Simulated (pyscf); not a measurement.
Structures and frequencies: ωB97X-D3(BJ)/def2-SVP in PySCF.

Question: For `[F][C]([F])([F])[O][SiH3]` → `[O]=[C]([F])[F]` + `[F][SiH3]`, an elimination (singlet surface; C–F, O–Si broken, F–Si formed), PBE/def2-TZVP gives ΔE‡ = 27.1 kcal/mol and ΔE = -4.0 kcal/mol (zero: the reactant's lowest minimum found). In which direction and how far do r²SCAN/def2-TZVP, M06-2X/def2-TZVP, ωB97M-D3(BJ)/def2-TZVP move these?

Answer: r²SCAN: ΔE‡ = 30.3 kcal/mol, ΔE = +0.5 kcal/mol; M06-2X: ΔE‡ = 36.1 kcal/mol, ΔE = +3.5 kcal/mol; ωB97M-D3(BJ): ΔE‡ = 32.2 kcal/mol, ΔE = -0.5 kcal/mol. PBE's barrier lies under all of them, by 3.2 to 9.0 kcal/mol. Its reaction energy lies under all of them, by 3.5 to 7.5 kcal/mol. Much of the shift in the barrier follows the reaction energy. One saddle was located; it need not be the lowest between these sides.
